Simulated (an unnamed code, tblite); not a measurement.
Voigt–Reuss–Hill bulk modulus (GPa) of solids drawn from the class of tetrahedrally bonded semiconductors and semimetals, at two levels: GFN1-xTB tight binding with its D3(BJ) term, in tblite, supercell at the zone centre, Fermi filling at 1000 K (free energies), no spin polarisation (tblite), and r²SCAN (unnamed code, PAW).

| solid | GFN1-xTB | r²SCAN | shift (%) |
|---|---|---|---|
| wurtzite CdS | 42.3 | 60.3 | +43 |
| wurtzite AlN | 97.0 | 211 | +118 |
| wurtzite ZnO | 48.5 | 150 | +209 |
| wurtzite GaN | 92.4 | 197 | +113 |
| 2H-SiC | 203 | 228 | +12.3 |
| wurtzite BN (high-pressure phase) | 388 | 392 | +1.0 |

The shifts run from +1.0 % to +209 %, with a median of +78 %.

Over all 6 rows r²SCAN is the larger in 6.

The unnamed code's runs of these crystals have no spin polarisation.

Each level is taken at its own relaxed cell. Caveats: the method was fitted mainly to molecules (GFN1-xTB: wurtzite CdS, wurtzite AlN, wurtzite ZnO, wurtzite GaN, 2H-SiC, wurtzite BN); the relaxed volume lies over a fifth above r²SCAN's (GFN1-xTB: wurtzite AlN, wurtzite ZnO); the run uses a supercell at the zone centre in place of a k mesh (GFN1-xTB: wurtzite CdS, wurtzite AlN, wurtzite ZnO, wurtzite GaN, 2H-SiC, wurtzite BN). The unnamed code's density-functional and Hartree–Fock values are scalar-relativistic unless marked +SOC, with PAW data made under PBE.
